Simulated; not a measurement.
A nudged elastic band was laid between two geometries of C₂H₃Cl₂N (8 atoms, charge 0, multiplicity 1).

Level of theory: RKS B3LYP-D4/def2-mTZVP.

| Quantity | Value |
| --- | --- |
| movable images | 5 |
| climbing image | yes |
| spring | 5.0 eV/Å² |
| optimiser | quadratic models (default) |
| start path | through a guess of the saddle point |
| force threshold | 0.05 eV/Å |
| iteration limit | 60 |
| end points | relaxed |

Image 0:

```xyz
8
Properties=species:S:1:pos:R:3
C -0.541 -0.563 0.831
N -0.033 0.663 0.257
C 0.576 0.749 -0.811
Cl 0.990 -0.601 -1.922
Cl 1.154 2.288 -1.427
H -0.332 -1.450 0.231
H -0.103 -0.684 1.823
H -1.618 -0.459 0.963
```

Image 6:

```xyz
8
Properties=species:S:1:pos:R:3
C -0.601 -0.910 0.672
N -0.141 0.272 0.291
C 0.381 0.709 -0.878
Cl 0.891 -0.539 -1.997
Cl 1.475 2.096 -0.710
H -0.504 -1.754 0.013
H -0.253 1.029 0.961
H -1.157 -0.961 1.592
```

Which bonds break or form, and what moves?

Bonds broken: C1–H7. Bonds formed: N2–H7.

What energy profile does the band end with?

The run converged. The highest image is number 3 of 0 to 6, 77.5 kcal/mol above the first end and 35.8 kcal/mol above the last; the last end lies 41.8 kcal/mol above the first. Neighbouring images differ by up to 2.2 eV, so the band resolves the path poorly. A vibrational analysis at the climbing image gives one clearly imaginary mode, 1616i cm⁻¹: a first-order saddle point. The orbitals stay closed-shell, which can raise the energy where a bond breaks towards radicals; this wasn't checked here.

```
image  path coordinate (Å)  energy (kcal/mol)  C1–H7 (Å)  N2–H7 (Å)
    0                 0.00                0.0       1.09       2.07
    1                 0.57                3.0       1.09       1.97
    2                 1.13               27.8       1.13       1.64
    3                 1.70               77.5       1.48       1.15
    4                 2.16               57.2       1.81       1.02
    5                 2.62               43.8       1.97       1.01
    6                 3.08               41.8       1.99       1.02
```

What is the geometry of the highest image?


```xyz
8
Properties=species:S:1:pos:R:3:forces:R:3
C -0.676 -0.800 0.676 0.00 0.00 0.00
N -0.211 0.430 0.207 -0.01 -0.01 0.01
C 0.546 0.704 -0.792 0.00 0.01 0.00
Cl 1.058 -0.516 -1.944 0.00 0.00 0.00
Cl 1.251 2.289 -0.969 0.00 0.00 0.00
H -0.544 -1.704 0.093 0.00 0.00 0.00
H 0.152 0.258 1.288 0.00 0.00 0.00
H -1.484 -0.718 1.384 0.00 0.00 0.00
```

The band took 14 iterations and about 6 core-minutes.

Time of the run: 3.3 min on 2 threads of Arm Neoverse V1, on a shared host, peak memory 0.24 GiB.
